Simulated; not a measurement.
in.yaml

```yaml
crystal:
  periodic: [false, false, false]
  atoms:
    - {symbol: B, position_ang: [0.000000, 0.000000, 1.266000]}
    - {symbol: N, position_ang: [0.000000, 0.000000, -0.048200]}
    - {symbol: N, position_ang: [0.000000, 0.000000, -1.217800]}
basis:
  gaussian: {orbitals: cc-pVDZ, point_charges: [{charge: 1.00, position_ang: [2.707, 0.509, 0.696]}]}
total_charge: 1
magnetization: {spin_polarized: false, initial_magnetization: 5}
hamiltonian: {xc: hf, pseudopotentials: {relativity: none}}
accuracy: high
output: {orbitals: {seedname: orbitals}}
```

```sh
$ dft run in.yaml --threads 1 --pin off --events-out ev --progress --plain --max-ram 2393MiB
```

(1) One thing in this input was set wrong on purpose, beside settings that are merely unusual. What is the gravest fault, and what does the program do?

## Answers

(1) Multiplicity of wrong parity. How the run ends: refused.
```
Error: a molecule whose nuclei and cores have a total charge of 19 cannot have a net charge of 1 together with 5 unpaired electrons
```

The run behind this (3 atoms in its input) lasted 0.06 s of wall time on one thread of AMD EPYC. The host was shared, and the program was a development build.
